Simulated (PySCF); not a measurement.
A geometry optimisation, step by step.

Compound: C3H7S (charge -1).
Atom-mapped SMILES: `[CH3:1][CH:2]([CH3:3])[S-:4]` (hydrogens: H5, H6, H7 on C1; H8 on C2; H9, H10, H11 on C3)

Computed by this run: PySCF 2.14.0, PBE0-D3(BJ)/def2-SVP geometry optimisation, gas phase; density fitting, grid level 1; the optimiser is geomeTRIC in internal coordinates, started from a GFN2-xTB structure with every atom displaced at random (about 0.03 Å). The frame can shift and turn from step to step; on so coarse a grid that alone can change the energy by a few meV, and forces under 0.02 eV/Å are noise.

Step 0: E = -14047.1936 eV, largest atomic force 5.692 eV/Å
```
atom  x, y, z in Å  |  force x, y, z in eV/Å
C1     -1.095   -0.631    0.080   -2.709   4.649  -1.857
C2     -0.148    0.531   -0.212    0.323   0.297   0.245
C3      1.226   -0.003   -0.055    1.952   0.171   2.578
S4     -0.315    1.979    0.864   -0.511   0.112   0.221
H5     -1.074   -0.914    1.067    0.440  -0.938   2.850
H6     -1.024   -1.397   -0.608    0.455  -2.432  -1.727
H7     -2.134   -0.169   -0.071    0.851  -0.716   0.277
H8     -0.205    0.900   -1.265   -0.467  -0.478   0.083
H9      1.421   -0.310    1.058   -0.496   0.365  -1.611
H10     1.473   -0.849   -0.670    0.214  -1.079  -0.852
H11     1.985    0.782   -0.206   -0.052   0.050  -0.207
```

Step 1: E = -14047.7130 eV, largest atomic force 0.608 eV/Å
```
atom  x, y, z in Å  |  force x, y, z in eV/Å
C1     -1.156   -0.570    0.056   -0.238   0.548  -0.115
C2     -0.123    0.533   -0.182    0.026   0.237  -0.101
C3      1.303   -0.009   -0.037    0.079  -0.025   0.300
S4     -0.420    1.979    0.887    0.073  -0.154   0.031
H5     -1.095   -0.881    1.108    0.043  -0.260   0.078
H6     -1.043   -1.416   -0.644    0.109  -0.327   0.062
H7     -2.176   -0.160   -0.083    0.227   0.011   0.039
H8     -0.241    0.857   -1.237    0.039  -0.070  -0.093
H9      1.475   -0.306    1.015   -0.120  -0.056  -0.006
H10     1.533   -0.886   -0.684   -0.077   0.064  -0.040
H11     2.052    0.780   -0.221   -0.163   0.033  -0.154
```

Step 2: E = -14047.7351 eV, largest atomic force 0.089 eV/Å
```
atom  x, y, z in Å  |  force x, y, z in eV/Å
C1     -1.148   -0.561    0.053   -0.004   0.077  -0.002
C2     -0.121    0.545   -0.189    0.005   0.055   0.022
C3      1.292   -0.011   -0.029    0.081   0.001   0.007
S4     -0.403    1.974    0.898    0.004  -0.048  -0.006
H5     -1.081   -0.887    1.107    0.013  -0.052  -0.072
H6     -1.020   -1.432   -0.626    0.022  -0.037   0.075
H7     -2.160   -0.154   -0.087   -0.075   0.024   0.000
H8     -0.226    0.859   -1.251   -0.003  -0.032  -0.026
H9      1.444   -0.314    1.021   -0.025  -0.021   0.034
H10     1.506   -0.883   -0.686   -0.014   0.043   0.001
H11     2.028    0.783   -0.231   -0.006  -0.011  -0.033
```

Step 3: E = -14047.7368 eV, largest atomic force 0.037 eV/Å
```
atom  x, y, z in Å  |  force x, y, z in eV/Å
C1     -1.151   -0.556    0.052    0.008  -0.007   0.003
C2     -0.119    0.546   -0.190   -0.024   0.021   0.020
C3      1.294   -0.010   -0.027    0.003  -0.017  -0.004
S4     -0.402    1.971    0.899   -0.001   0.007  -0.001
H5     -1.082   -0.889    1.103   -0.004   0.001  -0.025
H6     -1.018   -1.436   -0.616   -0.005   0.006   0.017
H7     -2.166   -0.151   -0.088    0.012  -0.004   0.001
H8     -0.223    0.856   -1.254    0.002  -0.009  -0.007
H9      1.441   -0.316    1.024    0.000   0.002  -0.008
H10     1.504   -0.879   -0.688    0.007   0.004   0.001
H11     2.030    0.783   -0.234    0.003  -0.005   0.004
```

Step 4: E = -14047.7368 eV, largest atomic force under 0.02 eV/Å
```
atom  x, y, z in Å  |  force x, y, z in eV/Å
C1     -1.151   -0.555    0.052    0.004  -0.004   0.001
C2     -0.120    0.547   -0.190   -0.005   0.010   0.007
C3      1.294   -0.010   -0.027   -0.002  -0.004  -0.004
S4     -0.402    1.973    0.898    0.002  -0.003  -0.006
H5     -1.082   -0.888    1.102   -0.001   0.002  -0.003
H6     -1.018   -1.436   -0.614   -0.001   0.004   0.003
H7     -2.165   -0.151   -0.089   -0.001   0.000  -0.001
H8     -0.222    0.855   -1.255    0.000  -0.004  -0.002
H9      1.440   -0.318    1.023    0.002  -0.002   0.002
H10     1.504   -0.879   -0.689    0.001   0.001  -0.001
H11     2.031    0.782   -0.233    0.002   0.001   0.003
```

Task: Summarise the path.

Result: The energy falls by 52.41 kJ/mol from step 0 to step 4; nine tenths of that is first reached at step 1. It falls at every step. The largest force goes from 5.692 to under 0.02 eV/Å. Among the bonds C1–H6 changes most, from 1.032 to 1.112 Å; the atoms move by 0.060 Å rms after alignment.

Task: Follow the three bonds and two angles with the largest change from start to end.

Result: 
```tsv
step	E above end (kJ/mol)	largest force (eV/Å)	C1–H6 (Å)	C1–H5 (Å)	C3–H9 (Å)	H5–C1–H6 (°)	C1–C2–H8 (°)
0	52.41	5.692	1.032	1.027	1.171	115.8	113.6
1	2.30	0.608	1.104	1.099	1.106	112.7	106.7
2	0.17	0.089	1.112	1.105	1.103	110.1	107.0
3	0.01	0.037	1.113	1.105	1.104	109.0	106.8
4	0.00	under 0.02	1.112	1.104	1.104	108.9	106.8
```

What follows is the cost of the whole optimisation. Hardware: one thread of an Intel Xeon Platinum 8175M at 2.50 GHz, no GPU, shared host with 32 logical CPUs at a one-minute load of 17. Cost: 17 s wall, 0.38 GiB resident at most.
